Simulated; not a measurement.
A nudged elastic band was laid between two geometries of FH5Si2 + H2 (10 atoms, charge 0, multiplicity 1).

Computed with an electronic-structure code, RKS B3LYP-D4/6-31G*.

| Property | Result |
| --- | --- |
| movable images | 7 |
| climbing image | yes |
| spring | 5.0 eV/Å² |
| optimiser | quadratic models (default) |
| start path | through a guess of the saddle point |
| force threshold | 0.05 eV/Å |
| iteration limit | 60 |
| end points | relaxed |

Image 0:

```xyz
10
Properties=species:S:1:pos:R:3
Si 0.319 -0.006 0.199
Si 0.423 0.000 2.542
H -0.956 -0.162 3.086
H 1.261 -1.124 3.044
H 0.985 1.280 3.053
F 1.814 0.098 -0.424
H -0.478 1.149 -0.301
H -0.306 -1.263 -0.295
H -2.996 0.189 0.373
H -3.077 -0.160 1.024
```

Image 8:

```xyz
10
Properties=species:S:1:pos:R:3
Si -0.471 0.139 -0.818
Si -0.150 -0.148 3.253
H -0.540 -0.588 4.620
H 0.873 -1.081 2.717
H 0.392 1.231 3.318
F 0.569 0.733 0.269
H 0.018 0.491 -2.175
H -0.535 -1.337 -0.674
H -1.810 0.738 -0.595
H -1.357 -0.178 2.386
```

(1) What changes between the two ends?

(2) What energy profile does the band end with?

(3) What is the geometry of the highest image?

The band took 26 iterations and about 9 core-minutes.

## Answers

(1) Bonds broken: Si1–Si2, H9–H10. Bonds formed: Si1–H9, Si2–H10. FH5Si2 + H2 becomes FH3Si + H4Si.

(2) The run converged. The highest image is number 3 of 0 to 8, 250.9 kJ/mol above the first end and 278.8 kJ/mol above the last; the last end lies 27.8 kJ/mol below the first. Neighbouring images differ by up to 2.0 eV, so the band resolves the path poorly. A vibrational analysis at the climbing image gives one clearly imaginary mode, 1371i cm⁻¹: a first-order saddle point. The orbitals stay closed-shell, which can raise the energy where a bond breaks towards radicals; this wasn't checked here.

| image | path coordinate (Å) | energy (kJ/mol) | Si1–Si2 (Å) | H9–H10 (Å) | Si1–H9 (Å) |
| --- | --- | --- | --- | --- | --- |
| 0 | 0.00 | 0.0 | 2.35 | 0.74 | 3.33 |
| 1 | 0.90 | 5.0 | 2.35 | 0.74 | 2.87 |
| 2 | 1.81 | 54.6 | 2.38 | 0.76 | 2.26 |
| 3 | 2.71 | 250.9 | 2.62 | 1.19 | 1.68 |
| 4 | 3.70 | 83.7 | 3.17 | 1.72 | 1.50 |
| 5 | 4.69 | -8.3 | 3.69 | 2.00 | 1.48 |
| 6 | 5.68 | -27.0 | 4.18 | 2.66 | 1.48 |
| 7 | 6.67 | -27.6 | 4.20 | 2.97 | 1.48 |
| 8 | 7.66 | -27.8 | 4.09 | 3.15 | 1.48 |

(3) 
```xyz
10
Properties=species:S:1:pos:R:3:forces:R:3
Si -0.353 0.029 -0.003 0.00 0.00 0.00
Si 0.006 -0.015 2.594 0.00 0.00 0.00
H -1.117 -0.118 3.568 0.00 0.00 0.00
H 0.895 -1.190 2.747 0.00 0.00 0.00
H 0.726 1.262 2.812 0.00 0.00 0.00
F 1.288 0.142 0.132 0.00 0.00 0.00
H -0.682 1.357 -0.557 0.00 0.00 0.00
H -0.494 -1.300 -0.627 0.00 0.00 0.00
H -1.995 -0.096 0.339 0.00 0.00 0.00
H -1.285 -0.071 1.294 0.00 0.00 0.00
```

The run took 9.4 min on 1 thread of Intel(R) Xeon(R) Platinum 8259CL CPU @ 2.50GHz (Skylake/Cascade Lake), on a shared host, peak memory 0.16 GiB.
